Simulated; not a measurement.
Compare A (`N=C(F)CCl`) with its isomer B (`C/N=C(/F)Cl`).

Computed with an electronic-structure code on PBE0-D4/def2-TZVP structures; ΔE is electronic, products minus reactants. CBS: MP2 limit from def2 TZ/QZ plus the TZ coupled-cluster correction, frozen cores. This one scheme is used for every species. Functionals use def2-TZVPP. One conformer a species, not always the lowest.

A:

Z-matrix (Å, degrees):
```
C
Cl 1 1.763
C 1 1.499 2 112.7
H 1 1.090 2 108.5 3 121.2
H 1 1.091 2 108.5 3 -121.2
F 3 1.339 1 108.2 2 -180.0
N 3 1.240 1 132.5 2 0.0
H 7 1.017 3 110.4 1 -0.0
```

B:

Z-matrix (Å, degrees):
```
C
N 1 1.434
H 1 1.094 2 113.8
H 1 1.092 2 108.7 3 -121.9
H 1 1.092 2 108.7 3 121.9
C 2 1.231 1 123.4 3 -0.2
Cl 6 1.735 2 128.9 1 -0.0
F 6 1.319 2 121.5 1 180.0
```

(1) Which is lower in electronic energy at CCSD(T)/CBS, and by how much? (Estimate.)

(2) Give E(B) − E(A) in kJ/mol with B2PLYP, HF/def2-TZVPP, PBE-D4, r2SCAN-D4, CCSD(T)/def2-TZVPP, ωB97M-V, CCSD/def2-TZVPP. (An estimate is asked.)

Largest T1 diagnostic: 0.013.

## Answers

(1) Computed: A, by 33.3 kJ/mol.

(2) The program gave: B2PLYP 26.0, HF/def2-TZVPP 40.2, PBE-D4 17.4, r2SCAN-D4 21.2, CCSD(T)/def2-TZVPP 31.6, ωB97M-V 31.0, CCSD/def2-TZVPP 34.3. None reverses the order clearly.

From PBE to PBE0 (25 % exact exchange), in def2-TZVPP and without D4, E(B) − E(A) moves by +7.2 kJ/mol. In def2-TZVPP, CCSD(T) changes the Hartree–Fock value by −8.6 kJ/mol (the triples alone add −2.7 kJ/mol) and MP2 changes it by −11.6 kJ/mol.

Wall times of runs on species here (8 atoms): PBE-D4/def2-TZVPP single point (2 runs), 2.3 to 3.2 s each; PBE0-D4/def2-TZVP vibrational analysis, 2.4 min. They ran on 2 threads of AMD EPYC 7R13 or Arm Neoverse V1. The hosts were shared, so the times are rough. The program was a development build.
